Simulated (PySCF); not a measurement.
Isomers of C5H4O2.

All values: PBE0/def2-SVPD (PySCF) at PBE0-D3(BJ)/def2-SVP geometries, gas phase, one conformer each. Core orbitals are frozen in the response; Δα² is half the sum of the squared differences of the principal polarisabilities.

Problem. Rank by HOMO energy, lowest first.
A. `[CH:1]#[C:2]/[CH:3]=[CH:4]/[C:5](=[O:6])[OH:7]` with C3–C4–C5–O6 0°, C4–C5–O7–H 180°
B. `[CH2:1]=[C:2]1[CH:3]=[C:4]1[O:5][CH:6]=[O:7]` with C3–C4–O5–C6 -1°, C4–O5–C6–O7 0°
C. pyranone (`O=c1ccocc1`)

Solution. A (-7.69 eV), C (-7.26 eV), B (-6.11 eV).

Problem. Rank by dipole moment, lowest first.
A. `[O:1]=[CH:2][c:3]1[cH:4][cH:5][o:6][cH:7]1` with O1–C2–C3–C4 180°
B. `[O:1]=[CH:2][c:3]1[cH:4][cH:5][cH:6][o:7]1` with O1–C2–C3–C4 0°
C. `O=c1ccocc1` (pyranone)
D. `[CH2:1]=[C:2]1[CH:3]=[C:4]1[O:5][CH:6]=[O:7]` with C3–C4–O5–C6 -1°, C4–O5–C6–O7 0°

Solution. D (1.55 D), A (3.23 D), B (3.71 D), C (4.16 D).

Problem. Rank by HOMO–LUMO gap, highest first.
A. `[CH2:1]=[C:2]1[CH:3]=[C:4]1[O:5][CH:6]=[O:7]` with C3–C4–O5–C6 -1°, C4–O5–C6–O7 0°
B. `O=c1ccocc1` (pyranone)
C. `[O:1]=[CH:2][c:3]1[cH:4][cH:5][cH:6][o:7]1` with O1–C2–C3–C4 0°
D. `[O:1]=[CH:2][c:3]1[cH:4][cH:5][o:6][cH:7]1` with O1–C2–C3–C4 180°

Solution. B (5.92 eV), D (5.62 eV), C (5.41 eV), A (4.71 eV).

All values together:

```
        SMILES  μ (D)  HOMO (eV)  LUMO (eV)  α (Å³)  Δα (Å³)  ΔSCF removal energy (eV)
  C=C1C=C1OC=O   1.55      -6.11      -1.41   10.04     7.62                      8.14
    O=Cc1ccoc1   3.23      -7.32      -1.70    9.30     5.85                      9.34
    O=c1ccocc1   4.16      -7.26      -1.33    9.37     5.92                      9.23
    O=Cc1ccco1   3.71      -7.34      -1.94    9.77     7.27                      9.33
C#C/C=C/C(=O)O   1.68      -7.69      -2.32   10.87    11.06                         –
```

Conformers: `[CH2:1]=[C:2]1[CH:3]=[C:4]1[O:5][CH:6]=[O:7]` with C3–C4–O5–C6 -1°, C4–O5–C6–O7 0°; `[O:1]=[CH:2][c:3]1[cH:4][cH:5][o:6][cH:7]1` with O1–C2–C3–C4 180°; `[O:1]=[CH:2][c:3]1[cH:4][cH:5][cH:6][o:7]1` with O1–C2–C3–C4 0°; `[CH:1]#[C:2]/[CH:3]=[CH:4]/[C:5](=[O:6])[OH:7]` with C3–C4–C5–O6 0°, C4–C5–O7–H 180°.

A dash marks a removal energy that wasn't run or isn't settled.

Cost: 5 timed runs behind this (TDDFT PBE0/def2-SVPD; inputs of 11 atoms) needed 16 s to 1.9 min of wall time each (median 68 s), on one thread (processor not recorded).
